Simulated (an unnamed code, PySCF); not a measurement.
Gas-phase enthalpy of formation at 298 K, by the atomisation route, of CC(F)F (SMILES; C2H4F2, 1,1-difluoroethane). Geometries: B3LYP-D3(BJ)/def2-TZVP minima from the unnamed code. Cores are frozen in the correlated levels unless marked. UHF or UKS for open shells. Spin-orbit coupling is left out. No relativistic terms. Basis-set limits of correlation are two-point, X^-3; Hartree-Fock from the larger set (for Q and 5 zeta extrapolated as (X+1)exp(-9√X)). Thermal terms are rigid-rotor harmonic-oscillator values from B3LYP-D3(BJ) frequencies (PySCF) at 298.15 K and 1 atm. 1 Eh = 627.5095 kcal/mol.

```json
[
 {"species": "CC(F)F", "count": "1", "E, CCSD(T)/CBS(cc-pVQZ,cc-pV5Z) (unnamed code) (Eh)": "-278.09400", "E, PBE/def2-TZVPD (unnamed code) (Eh)": "-278.13591", "measured ΔHf at 0 K (kcal/mol)": "-", "H(298) - H(0) of the element (kcal/mol)": "-"},
 {"species": "C atom", "count": "2", "E, CCSD(T)/CBS(cc-pVQZ,cc-pV5Z) (unnamed code) (Eh)": "-37.78969", "E, PBE/def2-TZVPD (unnamed code) (Eh)": "-37.79605", "measured ΔHf at 0 K (kcal/mol)": "169.98", "H(298) - H(0) of the element (kcal/mol)": "0.25"},
 {"species": "F atom", "count": "2", "E, CCSD(T)/CBS(cc-pVQZ,cc-pV5Z) (unnamed code) (Eh)": "-99.66950", "E, PBE/def2-TZVPD (unnamed code) (Eh)": "-99.67049", "measured ΔHf at 0 K (kcal/mol)": "18.47", "H(298) - H(0) of the element (kcal/mol)": "1.05"},
 {"species": "H atom", "count": "4", "E, CCSD(T)/CBS(cc-pVQZ,cc-pV5Z) (unnamed code) (Eh)": "-0.50000", "E, PBE/def2-TZVPD (unnamed code) (Eh)": "-0.49962", "measured ΔHf at 0 K (kcal/mol)": "51.63", "H(298) - H(0) of the element (kcal/mol)": "1.01"}
]
```

Molecule: zero-point energy 37.81, H(298) - H(0) 3.29 kcal/mol. The route leaves out scalar relativity and anharmonic zero-point terms, the atoms' spin-orbit terms, and in the frozen-core level the core correlation. Atomic data: G2/97 table in ASE.

**Question.** Work out De, D0 and ΔHf at 0 and 298 K at both levels, and their errors against the measured value.

**Answer.** 
The atoms' values sum to 583.42 (0 K) and 6.64 (thermal), in kcal/mol.
- CCSD(T)/CBS(cc-pVQZ,cc-pV5Z): De = 737.71; D0 = 737.71 - 37.81 = 699.90; ΔHf(0 K) = 583.42 - 699.90 = -116.48; ΔHf(298 K) = -116.48 + 3.29 - 6.64 = -119.83; error -1.0.
- PBE/def2-TZVPD: De = 755.74; D0 = 755.74 - 37.81 = 717.93; ΔHf(0 K) = 583.42 - 717.93 = -134.51; ΔHf(298 K) = -134.51 + 3.29 - 6.64 = -137.86; error -19.1.
Measured: -118.8 kcal/mol (CRC Handbook, as tabulated in the package chemicals). This is an older compilation, not checked against later work.
